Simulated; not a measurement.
**Molecular dynamics of H₇NSi**

Input file:

```yaml
crystal:
  periodic: [false, false, false]
  atoms:
    - { symbol: Si, position_ang: [-0.296881, 0.038217, -0.116867] }
    - { symbol: H, position_ang: [-0.012011, -0.970466, 1.561405] }
    - { symbol: H, position_ang: [0.88404, 0.814364, 0.307683] }
    - { symbol: H, position_ang: [-0.870431, 0.888311, -1.223531] }
    - { symbol: H, position_ang: [-0.11236, -1.269529, -0.774185] }
    - { symbol: "N", position_ang: [-1.814883, 0.169278, 1.002154] }
    - { symbol: H, position_ang: [-2.6779, -0.243609, 0.649311] }
    - { symbol: H, position_ang: [-2.016473, 1.093427, 1.382448] }
    - { symbol: H, position_ang: [-1.115802, -0.519995, 1.66688] }
basis:
  gaussian: { orbitals: def2-mTZVP }
hamiltonian:
  xc: b3lyp
  dispersion: d4
md:
  timestep: 0.5
  n_steps: 200
  ensemble: nve
  temperature: 100.0
  initial_velocities: maxwell_boltzmann
  seed: 9325
```

Run as:

```bash
$ dft run input.yaml --threads 1 --pin off --max-ram 2048MiB --backend cpu --events-out ev --progress --plain --runs-dir out
```

It starts at the highest image of a converged band. Of that band: Beside the main top the profile has a ripple of under 15 meV (maxima at images 4, 8), which may be a very shallow well or noise. Neighbouring images differ by up to 2.0 eV, so the band resolves the path poorly. A vibrational analysis at the climbing image gives one clearly imaginary mode, 1404i cm⁻¹: a first-order saddle point.

Output, in part (step lines, the closing report, with atoms numbered from 0):

```
md step     0: t =     0.00 fs  T =   100.0 K  F+E_penalty+E_count = -9480.78845193 eV  E_kin = 0.090482 eV  conserved = -9480.69796993 eV  (22 SCF iters)
md step     1: t =     0.50 fs  T =    99.3 K  F+E_penalty+E_count = -9480.78782429 eV  E_kin = 0.089859 eV  conserved = -9480.69796554 eV  (20 SCF iters)
md step     2: t =     1.00 fs  T =    97.3 K  F+E_penalty+E_count = -9480.78596677 eV  E_kin = 0.088015 eV  conserved = -9480.69795128 eV  (21 SCF iters)
md step     3: t =     1.50 fs  T =    94.1 K  F+E_penalty+E_count = -9480.78311391 eV  E_kin = 0.085185 eV  conserved = -9480.69792909 eV  (21 SCF iters)
md step     4: t =     2.00 fs  T =    90.3 K  F+E_penalty+E_count = -9480.77962839 eV  E_kin = 0.081727 eV  conserved = -9480.69790160 eV  (21 SCF iters)
md step     5: t =     2.50 fs  T =    86.3 K  F+E_penalty+E_count = -9480.77595981 eV  E_kin = 0.078088 eV  conserved = -9480.69787148 eV  (21 SCF iters)
md step     6: t =     3.00 fs  T =    82.6 K  F+E_penalty+E_count = -9480.77260368 eV  E_kin = 0.074763 eV  conserved = -9480.69784055 eV  (21 SCF iters)
md step     7: t =     3.50 fs  T =    79.9 K  F+E_penalty+E_count = -9480.77007171 eV  E_kin = 0.072262 eV  conserved = -9480.69780958 eV  (21 SCF iters)
[... lines left out ...]
Total energy: -9482.54202847 eV, -348.4769920486 hartree
Atom 0 at     0.788562    -0.078422    -0.920786 Å, force    -0.521050     0.262582     0.187358 eV/Å
Atom 1 at    -0.090069    -0.616619     0.189416 Å, force     0.631054    -0.052748    -0.265968 eV/Å
Atom 2 at     1.817347     0.878759    -0.415586 Å, force    -0.129504    -0.229193     0.052789 eV/Å
Atom 3 at    -0.199800     0.707317    -1.714177 Å, force     0.249217    -0.091234    -0.195846 eV/Å
Atom 4 at     1.461651    -1.126444    -1.749368 Å, force    -0.233172     0.111172     0.223467 eV/Å
Atom 5 at    -3.788706     0.304773     2.621770 Å, force    -1.445809     0.305464     2.154950 eV/Å
Atom 6 at    -3.849626    -0.425253     1.974367 Å, force     0.329598    -0.917691    -1.390513 eV/Å
Atom 7 at    -3.161211     1.036744     2.431249 Å, force     1.026293     0.681179    -0.765234 eV/Å
Atom 8 at    -4.714044     0.705008     2.747077 Å, force     0.093374    -0.069531    -0.001003 eV/Å
Dipole moment:    -0.063452     0.098515    -0.272315 e Å
```

The steps, from the saved trajectory:

```tsv
time (fs)	T (K)	potential energy less start (eV)	conserved less start (meV/atom)
0	100	0.000	0.00
3	83	0.016	0.01
6	99	0.001	0.03
9	227	-0.115	-0.01
12	429	-0.297	0.02
15	671	-0.518	-0.06
18	783	-0.619	-0.03
21	928	-0.749	0.02
24	1108	-0.913	-0.12
27	1008	-0.821	0.00
30	961	-0.779	-0.01
33	1064	-0.873	-0.09
36	1125	-0.927	0.04
39	1392	-1.170	-0.09
42	1590	-1.348	-0.02
45	1796	-1.535	-0.05
48	1879	-1.611	-0.08
51	1853	-1.586	0.03
54	1996	-1.716	-0.08
57	1976	-1.698	-0.02
60	1994	-1.714	0.00
63	2079	-1.791	-0.07
66	2040	-1.755	-0.01
69	2051	-1.766	-0.05
72	2006	-1.725	0.00
75	2030	-1.746	-0.04
78	2011	-1.729	-0.05
81	1999	-1.718	0.02
84	2117	-1.826	-0.10
87	2005	-1.724	-0.01
90	1972	-1.694	0.00
93	2029	-1.746	-0.12
96	1941	-1.665	0.04
99	2037	-1.753	-0.06
```

The run went to its last step. The conserved energy stayed within 0.13 meV per atom of its start (net change 0.01 meV per atom), so the integration is sound. The kinetic energy rose, since the run started high on the potential surface and went downhill. It ends in pieces (H3N + H4Si), so much of that is their flight and rotation, not heat. A run of 0.1 ps of so small a system gives no equilibrium averages. The orbitals stay closed-shell, which can raise the energy where a bond breaks towards radicals; this wasn't checked here.

Between its relaxed ends the band would form Si1–N6, H2–H9 and break Si1–H2, N6–H9. These pairs go: Si1–N6 1.89 → 5.80 Å, H2–H9 1.20 → 5.45 Å, Si1–H2 1.98 → 1.51 Å, N6–H9 1.19 → 1.02 Å. In the last frame they stand as before the step (other bonds may differ from the relaxed reactants and products). It ends as H3N + H4Si. Pairs count as bonded within 1.25 times the sum of covalent radii (0.12 Å more for H–H).

Last frame:

```xyz
9
Properties=species:S:1:pos:R:3
Si 0.789 -0.078 -0.921
H -0.090 -0.617 0.189
H 1.817 0.879 -0.416
H -0.200 0.707 -1.714
H 1.462 -1.126 -1.749
N -3.789 0.305 2.622
H -3.850 -0.425 1.974
H -3.161 1.037 2.431
H -4.714 0.705 2.747
```

Run time: 6.6 min on 1 thread of Intel(R) Xeon(R) Platinum 8175M CPU @ 2.50GHz (Skylake/Cascade Lake), with other jobs on the host, peak memory 0.13 GiB.
